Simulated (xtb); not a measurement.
Species: C3H4, SMILES `C#CC` (charge 0, multiplicity 1).

### Question
Give a relaxed geometry from GFN2-xTB (xtb).

### Answer
Propyne has a single conformer; this is the end point of its relaxation (the atoms follow the SMILES, hydrogens last).
Bonded distances (Å): C1–C2 1.196, C1–H4 1.049, C2–C3 1.446, C3–H5 1.090, C3–H6 1.090, C3–H7 1.090. Angles (°): C2–C1–H4 180.0, C1–C2–C3 180.0, C2–C3–H5 110.0, C2–C3–H6 110.0, C2–C3–H7 110.0, H5–C3–H6 109.0, H5–C3–H7 109.0, H6–C3–H7 109.0.
